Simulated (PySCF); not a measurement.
A run for PySCF: R-MP2/6-31G* on CH6Si (SMILES C[SiH3]) with ghost functions, monomers drawn apart or pushed together.

```python
from pyscf import gto, scf, dft, mp
from pyscf.data.elements import chemcore

mol = gto.M(
    atom='''
    C     1.11488961    0.08374678    6.62318808
    Si   -0.60484008   -0.56832888    6.28091510
    H     1.58312261    0.38997799    5.68743314
    H     1.73467062   -0.68395937    7.09029872
    H     1.08025295    0.94375771    7.29453989
    H    -1.45810117    0.47408318    5.65044614
    H    -1.27876035   -0.98142044    7.53793432
    H    -0.57346141   -1.74163356    5.37505498
    ghost-C    0.33690447   -0.27052916   -0.27642208
    ghost-O    0.52992809    0.78422274    0.65793276
    ghost-H   -0.21442391   -1.10856820    0.16176226
    ghost-H    1.32677896   -0.62096859   -0.56477889
    ghost-H   -0.18588020    0.07090175   -1.17587299
    ghost-H   -0.33089921    1.10811658    0.94282948
    ''',
    basis='6-31g*',
    cart=True,
    charge=0, spin=0, verbose=3, max_memory=1800)
mf = scf.RHF(mol)
mf.conv_tol = 1e-8
mf.max_cycle = 100
mf.kernel()
if not mf.converged:
    mf = mf.newton().run(mf.mo_coeff, mf.mo_occ)
pt = mp.MP2(mf, frozen=chemcore(mol)).run()
```

It printed:

```
converged SCF energy = -330.272036552585
E(RMP2) = -330.485022710545  E_corr = -0.212986157960226
E(SCS-RMP2) = -330.492373208466  E_corr = -0.220336655880556
```

Self-consistency was reached.

Cost: around 4 core-seconds (rough).
